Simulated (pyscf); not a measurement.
One four-centre exchange (H–H adds across the Si–As or Si–P bond) on the singlet surface with elements of a group swapped. ωB97M-D3(BJ)/def2-TZVP, kJ/mol, from the separated reactants. Optimised with ωB97X-D3(BJ)/def2-SVP in PySCF.

| step | barrier | reaction energy | imaginary mode (i cm⁻¹) |
|---|---|---|---|
| `[SiH3][AsH][GaH][AsH2]` + `[H][H]` -> `[AsH2][GaH][AsH2]` + `[SiH4]` | (withheld) | (withheld) | 1629 |
| `[SiH3][PH][GaH][PH2]` + `[H][H]` → `[PH2][GaH][PH2]` + `[SiH4]` | 272.5 | +5.5 | 1489 |

Q: Complete the blanks.

A: 
- `[SiH3][AsH][GaH][AsH2]` + `[H][H]` -> `[AsH2][GaH][AsH2]` + `[SiH4]`, barrier: 265.9
- `[SiH3][AsH][GaH][AsH2]` + `[H][H]` -> `[AsH2][GaH][AsH2]` + `[SiH4]`, reaction energy: +13.0

Row 1: On the product side the descent ends in a complex (not fully relaxed), 26.0 kJ/mol under the separated species and 253.9 kJ/mol under the saddle at ωB97X-D3(BJ)/def2-TZVP. Each row is the saddle that its search found. Elements up to Kr have no core potential and no relativistic terms here.
